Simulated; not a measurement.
**Hydrogen shift through a shuttle**

Start structure (CH5NO2S, singlet), relaxed at PBE0-D4/def2-TZVP:

```json
{"atom": "H1", "x (Å)": "-1.0537", "y (Å)": "0.3243", "z (Å)": "0.5496"}
{"atom": "O2", "x (Å)": "-0.2052", "y (Å)": "0.4175", "z (Å)": "1.0670"}
{"atom": "C3", "x (Å)": "0.7903", "y (Å)": "0.0849", "z (Å)": "0.2665"}
{"atom": "S4", "x (Å)": "2.3771", "y (Å)": "0.2100", "z (Å)": "1.0283"}
{"atom": "N5", "x (Å)": "0.6104", "y (Å)": "-0.2905", "z (Å)": "-0.9354"}
{"atom": "H6", "x (Å)": "-1.2244", "y (Å)": "-0.1928", "z (Å)": "-1.2163"}
{"atom": "O7", "x (Å)": "-2.0693", "y (Å)": "0.0446", "z (Å)": "-0.7693"}
{"atom": "H8", "x (Å)": "1.9189", "y (Å)": "0.6494", "z (Å)": "2.2100"}
{"atom": "H9", "x (Å)": "1.4715", "y (Å)": "-0.5028", "z (Å)": "-1.4227"}
{"atom": "H10", "x (Å)": "-2.6156", "y (Å)": "-0.7446", "z (Å)": "-0.7778"}
```

The step: CH₃NOS ([NH][C]([OH])[SH]) + H₂O → CH₃NOS ([NH2][C]([O])[SH]) + H₂O; bonds formed: H1–O7, N5–H6; bonds broken: H1–O2, H6–O7. Basis: def2-TZVPP and def2-QZVPP; cores frozen in the correlated methods. Extrapolation: Hartree–Fock as exp(−7.88 √X), correlation as X^−2.97. Energies below are by CCSD(T) at an estimated basis limit (MP2 extrapolated from triple and quadruple zeta, plus CCSD(T) − MP2 in triple zeta).

(1) What are the electronic barrier and the energy of the step, from the start structure to the end structure? (An estimate is asked for; the value comes from the calculation.)

T1 diagnostic: at most 0.015.

Results:

(1) By the calculation: Barrier 11.66 kcal/mol; step energy -11.97 kcal/mol (downhill); reverse barrier, their difference, 23.64 kcal/mol. Barrier and step energy count from the start structure, the reverse barrier from the end structure.

The saddle point: One imaginary mode of 1452i cm⁻¹.
| pair | start (Å) | saddle (Å) | end (Å) |
| --- | --- | --- | --- |
| H1–O7 | 1.69 | 1.22 | 0.97 |
| N5–H6 | 1.86 | 1.34 | 1.02 |
| H1–O2 | 1.00 | 1.21 | 1.91 |
| H6–O7 | 0.98 | 1.16 | 1.98 |

Zero-point energy (harmonic, PBE0-D4): ZPE is 44.81 kcal/mol at the start and 41.35 kcal/mol at the saddle, so the barrier goes from 11.66 to 8.21 kcal/mol.

Labels in which every atom is bracketed show which atoms are joined, not bond orders.

For scale, one of the runs: CCSD(T)/def2-TZVPP, 236 basis functions (an equivalent command: `dft run in.yaml --threads 4`). The run took 2.8 min on 4 CPU threads (shared host), with 4.6 GiB of host memory at its peak.
